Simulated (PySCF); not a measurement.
**Do core-level shifts follow atomic charges?**

Species: C4H9FS.
Cartesian coordinates in Å at the PBE0-D3(BJ)/def2-SVP level; atoms count from 1:
```
atom  x, y, z in Å
C1    -2.1611   -0.4649   -0.1662
C2    -0.6950   -0.7528    0.1189
C3    -0.0480    0.3323    0.9639
S4     1.7017    0.0467    1.3664
C5     2.4412    0.5707   -0.1795
F6     2.3082    1.9146   -0.3975
H7    -2.2843    0.4857   -0.7096
H8    -2.6142   -1.2594   -0.7779
H9    -2.7429   -0.3894    0.7664
H10   -0.1467   -0.8547   -0.8333
H11   -0.5849   -1.7205    0.6356
H12   -0.5555    0.4236    1.9374
H13   -0.1149    1.3205    0.4810
H14    1.9862    0.0386   -1.0314
H15    3.5101    0.3088   -0.1167
```

Binding energies: delta-SCF UKS SCAN, pcX-2 on the ionised atom, pcseg-1 elsewhere, spin-free X2C in PySCF. Charges: PBE0/pcSseg-1 ground-state density, for the ionised atom.

```json
{"atom": "C1", "environment": "methyl carbon", "C 1s (eV)": "290.79", "Mulliken (e)": "-0.287", "IAO (e)": "-0.409", "Hirshfeld (e)": "-0.112", "ESP (e)": "-0.310"}
{"atom": "C2", "environment": "chain CH2 carbon", "C 1s (eV)": "290.85", "Mulliken (e)": "-0.258", "IAO (e)": "-0.245", "Hirshfeld (e)": "-0.071", "ESP (e)": "+0.268"}
{"atom": "C3", "environment": "sp3 carbon bound to sulfur", "C 1s (eV)": "291.23", "Mulliken (e)": "-0.371", "IAO (e)": "-0.338", "Hirshfeld (e)": "-0.071", "ESP (e)": "-0.081"}
{"atom": "C5", "environment": "sp3 C–F carbon", "C 1s (eV)": "293.50", "Mulliken (e)": "+0.044", "IAO (e)": "-0.059", "Hirshfeld (e)": "+0.012", "ESP (e)": "-0.173"}
```

Problem. How well does each charge scheme correlate with the binding energies over these sites?

Solution. Hirshfeld: r = 0.95, slope 23.6 eV per e; Mulliken: r = 0.92, slope 6.5 eV per e; IAO: r = 0.89, slope 7.6 eV per e; ESP: r = -0.27, slope -1.4 eV per e. Hirshfeld charges have the highest r, on only 4 points.

Problem. The point-charge model writes a binding energy as kq + V + constant, with V the potential of the other atoms' charges at the site. What does it give with the Mulliken charges?

Solution. V = Σ 14.40 eV Å × q/r over all other atoms: +3.41 eV at C1, +1.64 eV at C2, +3.38 eV at C3, -0.23 eV at C5. Fitting binding energy − V to q gives k = 15.4 eV per e and leaves an rms residual of 0.66 eV, against 0.45 eV for the fit on q alone. The model has no term for differences in relaxation between sites.

The structure is a single PBE0-D3(BJ)/def2-SVP conformer in the gas phase; no vibrational or solvent corrections.

Timing: of two timed runs behind this (inputs of 15 atoms), the shorter took 17 s of wall time and the longer 61 s, on one thread (processor not recorded). Among them: PBE0/pcSseg-1 NMR shielding, 17 s.
